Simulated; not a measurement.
Nudged elastic band run: H7NSi

input.yaml

```yaml
crystal:
  periodic: [false, false, false]
  atoms:
    - { symbol: Si, position_ang: [-0.220348, 0.611005, -0.009456] }
    - { symbol: "N", position_ang: [0.163514, 0.341645, 1.675485] }
    - { symbol: H, position_ang: [-0.490668, -0.202697, 2.240359] }
    - { symbol: H, position_ang: [1.123147, 0.089586, 1.917458] }
    - { symbol: H, position_ang: [0.790243, 1.582867, -0.54532] }
    - { symbol: H, position_ang: [-1.598018, 1.204399, -0.067936] }
    - { symbol: H, position_ang: [-0.215072, -0.585696, -0.933238] }
    - { symbol: H, position_ang: [1.176618, -3.111942, 2.04747] }
    - { symbol: H, position_ang: [0.919785, -2.431366, 1.85468] }
basis:
  gaussian: { orbitals: "6-31G*" }
hamiltonian:
  xc: pbe
neb:
  order_check: false
  images: 7
  f_tol: 0.5
  max_iterations: 60
  final_atoms:
    - { symbol: Si, position_ang: [0.37023969, 0.11076561, -0.37779897] }
    - { symbol: "N", position_ang: [-0.02019866, -0.7012304, 2.30887863] }
    - { symbol: H, position_ang: [-0.97500133, -1.03280635, 2.49008813] }
    - { symbol: H, position_ang: [0.15061473, 0.05577994, 2.98108591] }
    - { symbol: H, position_ang: [0.57023753, 0.55041107, -1.81273463] }
    - { symbol: H, position_ang: [0.46920857, 1.36000176, 0.44130449] }
    - { symbol: H, position_ang: [-0.99112278, -0.51068987, -0.33506689] }
    - { symbol: H, position_ang: [1.47008642, -0.86487842, -0.0954898] }
    - { symbol: H, position_ang: [0.60513683, -1.46955234, 2.57923512] }
  initial_path:
    images:
      - { positions_ang: [[-0.220348, 0.611005, -0.009456], [0.163514, 0.341645, 1.675485], [-0.490668, -0.202697, 2.240359], [1.123147, 0.089586, 1.917458], [0.790243, 1.582867, -0.54532], [-1.598018, 1.204399, -0.067936], [-0.215072, -0.585696, -0.933238], [1.176618, -3.111942, 2.04747], [0.919785, -2.431366, 1.85468]] }
      - { positions_ang: [[-0.18752771, 0.47526014, 0.00462996], [0.13946774, 0.22059316, 1.80685759], [-0.55338116, -0.28873811, 2.36879208], [1.08050391, 0.10690673, 2.11311513], [0.90358738, 1.24896037, -0.53952551], [-1.42687258, 1.21067918, -0.11832727], [-0.33658348, -0.72202182, -0.82884984], [1.12940665, -2.65385643, 1.63461702], [0.90060025, -2.09998223, 1.73819285]] }
      - { positions_ang: [[-0.15470743, 0.33951528, 0.01871592], [0.11542147, 0.09954133, 1.93823018], [-0.61609432, -0.37477923, 2.49722516], [1.03786082, 0.12422747, 2.30877225], [1.01693177, 0.91505375, -0.53373103], [-1.25572716, 1.21695937, -0.16871855], [-0.45809496, -0.85834764, -0.72446168], [1.0821953, -2.19577086, 1.22176404], [0.88141551, -1.76859845, 1.6217057]] }
      - { positions_ang: [[-0.12188714, 0.20377042, 0.03280188], [0.09137521, -0.02151051, 2.06960278], [-0.67880749, -0.46082034, 2.62565824], [0.99521773, 0.1415482, 2.50442938], [1.13027615, 0.58114712, -0.52793654], [-1.08458174, 1.22323955, -0.21910982], [-0.57960644, -0.99467346, -0.62007352], [1.03498395, -1.73768529, 0.80891105], [0.86223076, -1.43721468, 1.50521855]] }
      - { positions_ang: [[-0.08906685, 0.06802556, 0.04688784], [0.06732895, -0.14256235, 2.20097537], [-0.74152065, -0.54686146, 2.75409132], [0.95257464, 0.15886893, 2.70008651], [1.24362053, 0.24724049, -0.52214206], [-0.91343632, 1.22951974, -0.26950109], [-0.70111792, -1.13099928, -0.51568536], [0.9877726, -1.27959972, 0.39605807], [0.84304601, -1.10583091, 1.3887314]] }
      - { positions_ang: [[0.02575978, 0.07871057, -0.05928386], [0.04544704, -0.28222936, 2.22795118], [-0.79989082, -0.66834768, 2.68809052], [0.75208467, 0.13309668, 2.77033636], [1.07527478, 0.32303314, -0.8447902], [-0.56777509, 1.26214024, -0.0917997], [-0.77361913, -0.97592193, -0.47053074], [1.10835106, -1.1759194, 0.2731711], [0.78356872, -1.19676126, 1.68635733]] }
      - { positions_ang: [[0.14058642, 0.08939558, -0.16545556], [0.02356514, -0.42189637, 2.254927], [-0.85826099, -0.7898339, 2.62208973], [0.55159469, 0.10732444, 2.84058621], [0.90692903, 0.39882578, -1.16743834], [-0.22211387, 1.29476075, 0.0859017], [-0.84612035, -0.82084458, -0.42537613], [1.22892951, -1.07223907, 0.15028414], [0.72409142, -1.28769162, 1.98398326]] }
      - { positions_ang: [[0.25541305, 0.1000806, -0.27162727], [0.00168324, -0.56156339, 2.28190281], [-0.91663116, -0.91132013, 2.55608893], [0.35110471, 0.08155219, 2.91083606], [0.73858328, 0.47461842, -1.49008649], [0.12354735, 1.32738126, 0.2636031], [-0.91862156, -0.66576722, -0.38022151], [1.34950797, -0.96855875, 0.02739717], [0.66461413, -1.37862198, 2.28160919]] }
      - { positions_ang: [[0.37023969, 0.11076561, -0.37779897], [-0.02019866, -0.7012304, 2.30887863], [-0.97500133, -1.03280635, 2.49008813], [0.15061473, 0.05577994, 2.98108591], [0.57023753, 0.55041107, -1.81273463], [0.46920857, 1.36000176, 0.44130449], [-0.99112278, -0.51068987, -0.33506689], [1.47008642, -0.86487842, -0.0954898], [0.60513683, -1.46955234, 2.57923512]] }
```

Run as:

```bash
$ dft run input.yaml --threads 1 --pin off --max-ram 2048MiB --backend cpu --events-out ev --progress --plain --runs-dir out
```

Output, in part (warnings, iteration lines, the closing report on the highest movable image, with atoms numbered from 0):

```
NEB end point (image 0): max|allowed force component| = 2.878e-2 eV/Å (the criterion of neb.relax_end_points is 1.000e-1)
NEB end point (image 8): max|allowed force component| = 2.208e-2 eV/Å (the criterion of neb.relax_end_points is 1.000e-1)
NEB iter   1: max|band force component| = 7.883e0 eV/Å  barrier→ = 3.5326 eV  barrier← = 3.5208 eV  Δτ_max = 0.2000 Å  (198 SCF iters)
NEB iter   2: max|band force component| = 2.542e0 eV/Å  barrier→ = 2.0976 eV  barrier← = 2.0858 eV  Δτ_max = 0.2000 Å  (172 SCF iters)
NEB iter   3: max|band force component| = 7.507e0 eV/Å  barrier→ = 1.6469 eV  barrier← = 1.6351 eV  Δτ_max = 0.1000 Å  (166 SCF iters)
NEB iter   4: max|band force component| = 9.856e-1 eV/Å  barrier→ = 1.5049 eV  barrier← = 1.4930 eV  Δτ_max = 0.1972 Å  (149 SCF iters)
NEB iter   5: max|band force component| = 7.009e-1 eV/Å  barrier→ = 1.2457 eV  barrier← = 1.2338 eV  Δτ_max = 0.1300 Å  (151 SCF iters)
NEB iter   6: max|band force component| = 6.946e-1 eV/Å  barrier→ = 1.2335 eV  barrier← = 1.2216 eV  Δτ_max = 0.0649 Å  (147 SCF iters)
NEB iter   7: max|band force component| = 7.562e-1 eV/Å  barrier→ = 1.2104 eV  barrier← = 1.1985 eV  CI = image 5  Δτ_max = 0.2000 Å  (149 SCF iters)
NEB iter   8: max|band force component| = 1.228e0 eV/Å  barrier→ = 1.6234 eV  barrier← = 1.6115 eV  CI = image 5  Δτ_max = 0.2000 Å  (157 SCF iters)
NEB iter   9: max|band force component| = 1.171e0 eV/Å  barrier→ = 1.8667 eV  barrier← = 1.8548 eV  CI = image 5  Δτ_max = 0.1030 Å  (155 SCF iters)
NEB iter  10: max|band force component| = 7.366e-1 eV/Å  barrier→ = 1.8324 eV  barrier← = 1.8205 eV  CI = image 5  Δτ_max = 0.0995 Å  (153 SCF iters)
NEB iter  11: max|band force component| = 2.963e-1 eV/Å  barrier→ = 1.8093 eV  barrier← = 1.7974 eV  CI = image 5  Δτ_max = 0.0000 Å  (304 SCF iters)
Total energy: -9472.31710807 eV, -348.1012331545 hartree
Atom 0 at     0.040864    -0.043880     0.119096 Å, force    -0.093975     0.019685    -0.243486 eV/Å
Atom 1 at     0.175821    -0.301532     1.998229 Å, force     0.297496    -0.167794     0.130152 eV/Å
Atom 2 at    -0.711586    -0.442310     2.496251 Å, force    -0.084874    -0.053442     0.092972 eV/Å
Atom 3 at     0.732926     0.408367     2.496340 Å, force    -0.037099    -0.014148    -0.005732 eV/Å
Atom 4 at     1.252643     0.530221    -0.547256 Å, force    -0.001890    -0.044363    -0.007483 eV/Å
Atom 5 at    -0.856521     1.198842     0.259397 Å, force     0.072211    -0.077353    -0.021937 eV/Å
Atom 6 at    -0.847875    -0.968588    -0.658683 Å, force     0.006407     0.061021     0.013024 eV/Å
Atom 7 at     1.059748    -1.616063     0.447129 Å, force     0.043972     0.083912     0.084201 eV/Å
Atom 8 at     0.803180    -1.267257     1.568998 Å, force    -0.202248     0.192482    -0.041709 eV/Å
Dipole moment:    -0.127424     0.200298     0.662208 e Å
```

It converged. The threshold of 0.5 eV/Å is loose, so the images may lie well off the minimum-energy path. Beside the main top the profile has a ripple of under 15 meV (maxima at images 2, 5), which may be a very shallow well or noise. Neighbouring images differ by up to 1.5 eV, so the band resolves the path poorly. The order of the stationary point at the top wasn't checked. The orbitals stay closed-shell, which can raise the energy where a bond breaks towards radicals; this wasn't checked here.

Final band (atoms are numbered from 1 in the order of the input):

```json
{"image": "0", "path coordinate (Å)": "0.00", "energy (kcal/mol)": "0.0", "Si1–N2 (Å)": "1.75", "H8–H9 (Å)": "0.75", "Si1–H8 (Å)": "4.48"}
{"image": "1", "path coordinate (Å)": "0.95", "energy (kcal/mol)": "0.1", "Si1–N2 (Å)": "1.75", "H8–H9 (Å)": "0.75", "Si1–H8 (Å)": "4.08"}
{"image": "2", "path coordinate (Å)": "1.91", "energy (kcal/mol)": "0.5", "Si1–N2 (Å)": "1.75", "H8–H9 (Å)": "0.75", "Si1–H8 (Å)": "3.80"}
{"image": "3", "path coordinate (Å)": "2.86", "energy (kcal/mol)": "0.3", "Si1–N2 (Å)": "1.74", "H8–H9 (Å)": "0.75", "Si1–H8 (Å)": "3.54"}
{"image": "4", "path coordinate (Å)": "3.81", "energy (kcal/mol)": "7.2", "Si1–N2 (Å)": "1.77", "H8–H9 (Å)": "0.77", "Si1–H8 (Å)": "2.64"}
{"image": "5", "path coordinate (Å)": "4.76", "energy (kcal/mol)": "41.7", "Si1–N2 (Å)": "1.90", "H8–H9 (Å)": "1.20", "Si1–H8 (Å)": "1.90"}
{"image": "6", "path coordinate (Å)": "5.87", "energy (kcal/mol)": "17.4", "Si1–N2 (Å)": "2.28", "H8–H9 (Å)": "1.99", "Si1–H8 (Å)": "1.54"}
{"image": "7", "path coordinate (Å)": "6.97", "energy (kcal/mol)": "2.2", "Si1–N2 (Å)": "2.66", "H8–H9 (Å)": "2.50", "Si1–H8 (Å)": "1.50"}
{"image": "8", "path coordinate (Å)": "8.08", "energy (kcal/mol)": "0.3", "Si1–N2 (Å)": "2.83", "H8–H9 (Å)": "2.88", "Si1–H8 (Å)": "1.50"}
```

Time of the run: 93 s on 1 thread of Arm Neoverse V2, with other jobs on the host, peak memory 0.089 GiB.
